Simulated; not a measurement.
The same path of C$_{2}$H$_{6}$N (9 atoms, charge 0, multiplicity 2) was run twice with different band settings. Lost on the way: C1–H4. Made: N3–H4.

Level of theory: UKS PBE0-D4/def2-SVP.

Relaxed end points:

```xyz
9
Properties=species:S:1:pos:R:3
C -0.556 0.654 -0.584
C 0.397 -0.326 0.074
N 0.042 -0.606 1.430
H -1.581 0.255 -0.577
H -0.269 0.855 -1.627
H -0.565 1.608 -0.036
H 1.440 0.059 0.026
H 0.440 -1.273 -0.510
H 0.741 -1.273 1.787
```

```xyz
9
Properties=species:S:1:pos:R:3
C -0.191 0.923 -0.842
C 0.394 -0.228 -0.114
N -0.281 -0.455 1.150
H -1.241 -0.753 0.984
H -0.017 1.054 -1.913
H -0.633 1.743 -0.271
H 1.462 -0.014 0.112
H 0.425 -1.111 -0.793
H 0.171 -1.205 1.670
```

Common settings: spring 5.0 eV/Å²; optimiser quadratic models (default); start path through a guess of the saddle point; force threshold 0.05 eV/Å; iteration limit 60; end points relaxed.

| run | movable images | climbing image |
| --- | --- | --- |
| 1 | 5 | yes |
| 2 | 6 | no |

**Question.** What does each run give, and how far can it be trusted?

**Answer.** Run 1: converged after 28 iterations, highest image 1.596 eV above the first end. The profile has 3 maxima (images 1, 3, 5) with wells between them (images 2, 4): this band takes more than one step, which may be the mechanism or a detour left from its start path. Neighbouring images differ by up to 1.5 eV, so the band resolves the path poorly. A vibrational analysis at the climbing image gives one clearly imaginary mode, 2038i cm⁻¹: a first-order saddle point.
Run 2: converged after 35 iterations, highest image 0.225 eV above the first end. The profile has 3 maxima (images 1, 4, 6) with wells between them (images 2, 5): this band takes more than one step, which may be the mechanism or a detour left from its start path. No image climbed, so the highest image needn't sit at the top of the path.

Wall times: PBE0-D4/def2-SVP relaxation (2 runs, 9 atoms), 8 to 15 s each; PBE0-D4/def2-SVP vibrational analysis, 54 s; PBE0-D4/def2-SVP path search (2 runs, 9 atoms), 3 to 5.2 min each. They ran on 2 threads of Intel Xeon Platinum 8559C (Emerald Rapids). Launch command: `dft run input.yaml --threads 2 --pin off --max-ram 3072MiB --backend cpu --events-out ev --progress --plain --runs-dir out`. Each time covers all that its run computed. The hosts were shared, and the program was a development build.
